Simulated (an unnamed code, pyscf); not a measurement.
H₂C=CH₂ (SMILES C=C) + NH₃ (SMILES N) → H₂C=CH₂ (SMILES C=C) + NH₃ (SMILES N), a four-centre exchange on the singlet surface: C–H, H–N broken, C–H, H–N formed. Single points on ωB97X-D3(BJ)/def2-SVP structures (PySCF, gas phase). Wave-function energies: unnamed code, frozen core, RHF or UHF references. In kcal/mol, from the separated reactants.

```json
[
 {"level": "B3LYP-D3(BJ)/def2-TZVP", "barrier": "72.18", "reaction energy": "0.00"},
 {"level": "r²SCAN/def2-TZVP", "barrier": "70.86", "reaction energy": "0.00"},
 {"level": "CCSD(T)/cc-pV(D+d)Z", "barrier": "74.30", "reaction energy": "0.00"},
 {"level": "CCSDT(Q)/cc-pV(D+d)Z", "barrier": "___", "reaction energy": "0.00"},
 {"level": "CCSD(T)/cc-pV(T+d)Z", "barrier": "75.09", "reaction energy": "0.00"},
 {"level": "CCSD(T)/cc-pV(Q+d)Z", "barrier": "___", "reaction energy": "0.00"}
]
```

### Question
What belongs in the gaps?

### Answer

- CCSDT(Q)/cc-pV(D+d)Z, barrier: 74.01
- CCSD(T)/cc-pV(Q+d)Z, barrier: 75.27

In cc-pV(D+d)Z, going from CCSD(T) to CCSDT(Q) shifts the barrier by -0.29 and the reaction energy by 0.00 kcal/mol. With HF in the quadruple-zeta basis and the correlation energy extrapolated as X⁻³ from X = 3, 4, CCSD(T) gives 75.13 and 0.00; adding the double-zeta shift gives ΔE‡ = 74.84 and ΔE = 0.00 kcal/mol, without core correlation, relativity or geometry relaxation at these levels. The same reactants have a lower exit, to H₃C–CH₂–NH₂ (barrier +52.95 kcal/mol at ωB97M-D3(BJ), against +72.94 kcal/mol here). One saddle was located; it need not be the lowest between these sides.
